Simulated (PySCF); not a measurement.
# AlH2Cl (SMILES [H][Al]([H])[Cl]): CCSD(T)/STO-3G

What is the vertical singlet–triplet gap of AlH2Cl at CCSD(T)/STO-3G? 

The results are computed with PySCF 2.14.0.

9 further runs of the same task are left out: 9 set aside as unsound or not needed.

## Step 1: The structure to begin with

AlH2Cl: 4 atoms, total charge 0, spin state singlet. As SMILES, `[H][Al]([H])[Cl]`. The shape comes from GFN2-xTB, which is rough for such elements, and wasn't checked as a minimum.

Bond lengths: Al1–Cl4 2.014 Å, Al1–H2 1.538 Å, Al1–H3 1.538 Å. Angles: H2–Al1–Cl4 121.9°, H3–Al1–Cl4 121.9°, H2–Al1–H3 116.1°.

## Step 2: A single-point energy at CCSD(T)/STO-3G

Input file job.py:

```python
from pyscf import gto, scf, cc

mol = gto.Mole()
mol.atom = 'Al 0.049780 0.082930 -0.002200; H 1.587020 0.109500 0.013310; H -0.651090 1.451440 -0.019500; Cl -0.985710 -1.643880 0.008400'
mol.max_memory = 1860
mol.verbose = 3
mol.basis = 'sto-3g'
mol.charge = 0
mol.spin = 0
mol.build()

myscf = scf.RHF(mol)
myscf.conv_tol = 1e-10
myscf.kernel()
if not myscf.converged:
    myscf = myscf.newton().run(myscf.mo_coeff, myscf.mo_occ)

mycc = cc.CCSD(myscf, frozen=10)
mycc.kernel()
e_t = mycc.ccsd_t()
e_tot = mycc.e_tot + e_t
print('E(%s) = %.9f' % ('CCSD(T)', e_tot))
```

On the command line:

```console
$ OMP_NUM_THREADS=1 python job.py
```

The program printed:

```text
converged SCF energy = -694.830607383862
E(CCSD) = -694.8765275657108  E_corr = -0.0459201818488547
CCSD(T) correction = -0.000668638006738972
E(CCSD(T)) = -694.877196204
```

Wall time 0.81 s (1 thread of Arm Neoverse V2, shared host); peak memory 0.1 GiB.

## Step 3: The triplet at the same level

Input file calc.py:

```python
from pyscf import gto, cc

mol = gto.M(
    atom='''
Al   0.049780   0.082930  -0.002200
H    1.587020   0.109500   0.013310
H   -0.651090   1.451440  -0.019500
Cl  -0.985710  -1.643880   0.008400
''',
    basis='sto-3g',
    verbose=3,
    spin=2,
    max_memory=1860,
)

myscf = mol.UHF()
myscf.conv_tol = 1e-10
myscf.kernel()
if not myscf.converged:
    myscf = myscf.newton().run(myscf.mo_coeff, myscf.mo_occ)

mycc = cc.CCSD(myscf, frozen=10)
mycc.kernel()
e_t = mycc.ccsd_t()
energy = mycc.e_tot + e_t
print(f'total energy: {energy:.8f} hartree')
```

On the command line:

```console
$ OMP_NUM_THREADS=1 python calc.py
```

The program printed:

```text
WARN: HOMO 0.201673355165907 >= LUMO -0.327307239182949

WARN: HOMO -0.0485030908244493 >= LUMO -0.0589785409586746

converged SCF energy = -694.518164359025  <S^2> = 2.0362683  2S+1 = 3.0240822
E(UCCSD) = -694.569707306109  E_corr = -0.05154294708348048
UCCSD(T) correction = -0.0011317745667352
total energy: -694.57083908 hartree
```

Wall time 0.79 s (1 thread of Arm Neoverse V2, shared host); peak memory 0.12 GiB.

## Step 4: Outcome

Level: CCSD(T)/STO-3G, 10 core orbitals frozen.

```
                                                           quantity          value
                                              singlet: total energy  -694.87720 Eh
                      singlet: dipole moment (Hartree–Fock density)         2.31 D
                       singlet: HOMO energy (Hartree–Fock orbitals)       -9.39 eV
                       singlet: LUMO energy (Hartree–Fock orbitals)        7.94 eV
                     singlet: HOMO–LUMO gap (Hartree–Fock orbitals)       17.34 eV
              singlet: correlation energy (10 core orbitals frozen)      -46.6 mEh
                                            singlet: (T) correction      -0.67 mEh
                                             singlet: T1 diagnostic          0.007
                                              triplet: total energy  -694.57084 Eh
                      triplet: dipole moment (Hartree–Fock density)         4.21 D
triplet: HOMO energy (Hartree–Fock orbitals) (highest over α and β)       -1.21 eV
 triplet: LUMO energy (Hartree–Fock orbitals) (lowest over α and β)       -0.52 eV
              triplet: correlation energy (10 core orbitals frozen)      -52.7 mEh
                                            triplet: (T) correction      -1.13 mEh
                         triplet: ⟨S²⟩ of the reference determinant          2.036
                                             triplet: T1 diagnostic          0.033
                   vertical energy of the triplet above the singlet       8.336 eV
```

At this shape the triplet lies 8.34 eV (804 kJ/mol) above the singlet. In a minimal basis such a difference can be off by several eV, whatever the method. Mulliken charges (singlet) of the mean-field density run from -0.50 on Cl4 to +1.00 on Al1. The triples (singlet) make up 1.4 % of the correlation energy. The triples (triplet) make up 2.1 % of the correlation energy.
